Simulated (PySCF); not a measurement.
# One shape, several levels: C5H6 (Bicyclo[2.1.0]pent-2-ene)

Wanted: a comparison of 5 runs (HF/STO-3G, HF/def2-TZVP, B3LYP/6-31G*, PBE0/def2-SVP, wB97X/def2-TZVP) of C5H6 (Bicyclo[2.1.0]pent-2-ene). Input form: a Python script.

The results are computed with PySCF 2.14.0.

### 1 The molecule

C5H6: 11 atoms, total charge 0, spin state singlet. SMILES: `C1=CC2CC12`. The coordinates come from a PBE0-D4/def2-TZVP relaxation.

Bond lengths: C1–C2 1.337 Å, C2–C3 1.511 Å, C3–C4 1.507 Å, C1–C5 1.511 Å, C3–C5 1.512 Å, C4–C5 1.507 Å, C1–H6 1.083 Å, C2–H7 1.083 Å, C3–H8 1.081 Å, C4–H9 1.085 Å, C4–H10 1.087 Å, C5–H11 1.081 Å. Some angles: C1–C2–C3 93.3°, C2–C1–C5 93.3°, C2–C3–C4 109.1°, C2–C3–C5 86.7°, C4–C3–C5 59.9°, C3–C4–C5 60.2°, C1–C5–C3 86.7°, C1–C5–C4 109.1°, C3–C5–C4 59.9°, C1–C2–H7 133.9°.

### 2 Energy and gradient at HF/STO-3G (run 1)

File input.py:

```python
# Bicyclo[2.1.0]pent-2-ene
import pyscf.grad
from pyscf import gto, scf

system = gto.Mole()
system.atom = '''
C     -0.775430     0.257690    -1.077650
C     -0.823310    -0.948120    -0.502220
C      0.469570    -0.737160     0.251180
C      0.353180     0.507710     1.093220
C      0.523760     0.626810    -0.399740
H     -1.478230     0.838770    -1.662710
H     -1.579880    -1.721260    -0.441070
H      1.295670    -1.427440     0.353340
H     -0.604660     0.757910     1.537840
H      1.223850     0.759660     1.693780
H      1.395470     1.085430    -0.845960
'''
system.spin = 0
system.max_memory = 1860
system.charge = 0
system.verbose = 3
system.basis = 'sto-3g'
system.build()

mf = scf.RHF(system)
mf.conv_tol = 1e-10
mf.kernel()
if not mf.converged:
    mf = mf.newton().run(mf.mo_coeff, mf.mo_occ)

e_tot = mf.e_tot
print('Final energy', e_tot)
grad = mf.Gradients().kernel()
dip = mf.dip_moment()
pop, q = mf.mulliken_pop()
```

On the command line:

```
$ OMP_NUM_THREADS=1 python input.py
```

The program printed:

```text
converged SCF energy = -190.376263971364
Final energy -190.37626397136412
[... 8 lines left out ...]
Dipole moment(X, Y, Z, Debye):  0.13632,  0.10818,  0.23804
[... 43 lines left out ...]
charge of   10H =      0.06682
```

It took 4.2 s on 1 thread of Intel Xeon at 2.50GHz (Skylake/Cascade Lake), shared host; peak memory 0.12 GiB.

### 3 Energy and gradient at HF/def2-TZVP (run 2)

File calc.py:

```python
from pyscf import gto, scf

mol = gto.M(
    atom='''
C     -1.465350     0.486964    -2.036463
C     -1.555830    -1.791687    -0.949058
C      0.887359    -1.393031     0.474661
C      0.667413     0.959433     2.065886
C      0.989763     1.184499    -0.755399
H     -2.793450     1.585046    -3.142067
H     -2.985541    -3.252710    -0.833502
H      2.448461    -2.697471     0.667716
H     -1.142642     1.432242     2.906096
H      2.312741     1.435549     3.200780
H      2.637056     2.051165    -1.598633
''',
    spin=0,
    unit='bohr',
    verbose=4,
    max_memory=1860,
    basis='def2-tzvp',
)

mf = scf.RHF(mol)
mf.conv_tol = 1e-10
mf.kernel()
if not mf.converged:
    mf = mf.newton().run(mf.mo_coeff, mf.mo_occ)

etot = mf.e_tot
print('E(%s) = %.9f' % ('HF', etot))
grad = mf.nuc_grad_method().kernel()
mf.analyze()
```

On the command line:

```
$ OMP_NUM_THREADS=1 python calc.py
```

The program printed:

```text
PySCF version 2.14.0

[... 109 lines left out ...]
MO #21  energy= 0.180374104476788  occ= 0
[... 33 lines left out ...]
MO #55  energy= 0.76639085502303   occ= 0
[... 33 lines left out ...]
MO #89  energy= 1.88764577745077   occ= 0
[... 33 lines left out ...]
MO #123 energy= 3.00670640931495   occ= 0
[... 33 lines left out ...]
MO #157 energy= 4.14435374491188   occ= 0
[... 33 lines left out ...]
MO #191 energy= 23.8061439469846   occ= 0
[... 205 lines left out ...]
Dipole moment(X, Y, Z, Debye):  0.20999,  0.14597,  0.32341
```

It took 3.4 min on 1 thread of Intel Xeon at 2.50GHz (Skylake/Cascade Lake), shared host; peak memory 1.4 GiB.

Runs 3 to 4 aren't shown in full; the table further down has their settings and results.

### 4 Energy and gradient at wB97X/def2-TZVP (run 5)

File calc.py:

```python
from pyscf import gto, dft

mol = gto.M(
    atom='''
C     -1.465350     0.486964    -2.036463
C     -1.555830    -1.791687    -0.949058
C      0.887359    -1.393031     0.474661
C      0.667413     0.959433     2.065886
C      0.989763     1.184499    -0.755399
H     -2.793450     1.585046    -3.142067
H     -2.985541    -3.252710    -0.833502
H      2.448461    -2.697471     0.667716
H     -1.142642     1.432242     2.906096
H      2.312741     1.435549     3.200780
H      2.637056     2.051165    -1.598633
''',
    max_memory=1860,
    unit='bohr',
    verbose=4,
    basis='def2-tzvp',
)

ks = dft.RKS(mol, xc='wb97x')
ks.grids.level = 5
ks.conv_tol = 1e-10
ks.kernel()
if not ks.converged:
    ks = ks.newton().run(ks.mo_coeff, ks.mo_occ)

energy = ks.e_tot
print('Final energy', energy)
grad = ks.nuc_grad_method().kernel()
ks.analyze()
```

On the command line:

```
$ OMP_NUM_THREADS=1 python calc.py
```

The program printed:

```text
PySCF version 2.14.0

[... 121 lines left out ...]
MO #21  energy= 0.1645739763083    occ= 0
[... 33 lines left out ...]
MO #55  energy= 0.69482059317582   occ= 0
[... 33 lines left out ...]
MO #89  energy= 1.71563247090282   occ= 0
[... 33 lines left out ...]
MO #123 energy= 2.8009834375355    occ= 0
[... 33 lines left out ...]
MO #157 energy= 3.88402871364003   occ= 0
[... 33 lines left out ...]
MO #191 energy= 22.767406609334    occ= 0
[... 205 lines left out ...]
Dipole moment(X, Y, Z, Debye):  0.25426,  0.14575,  0.32674
```

Run time: 11 min. Hardware: 1 thread of Intel Xeon at 2.50GHz (Skylake/Cascade Lake), shared host; peak memory 2.9 GiB.

### 5 The series

```
run                               level  integration grid  energy (Eh)  dipole moment (D)  HOMO energy (eV)  LUMO energy (eV)  wall time
  1                           HF/STO-3G                 –  -190.376264               0.29             -7.25              7.90      4.2 s
  2                        HF/def2-TZVP                 –  -192.779399               0.41             -8.75              3.82    3.4 min
  3  B3LYP/6-31G* (spherical functions)                 5  -194.020342               0.36             -5.85              0.26       56 s
  4                       PBE0/def2-SVP                 5  -193.657611               0.42             -6.38              0.10       76 s
  5                     wB97X/def2-TZVP                 5  -194.045410               0.44             -8.73              2.19     11 min
```

### 6 Summary of results

| quantity | value |
| --- | --- |
| run 5: total energy | -194.04541 Eh |
| run 5: dipole moment | 0.44 D |
| run 5: HOMO energy | -8.73 eV |
| run 5: LUMO energy | 2.19 eV |
| run 5: HOMO–LUMO gap | 10.91 eV |
| run 5: largest force on an atom | 0.214 eV/Å |

**Reading.** The dipole moment (its size) runs from 0.29 D (HF/STO-3G) to 0.44 D (wB97X/def2-TZVP). The two ends differ in method and basis. The HOMO–LUMO gap runs from 6.10 eV (B3LYP/6-31G*) to 15.15 eV (HF/STO-3G). Totals of different functionals can't be ranked against each other. In run 1 the basis is minimal, so the values are rough. All runs together took 16 min, the longest 11 min.
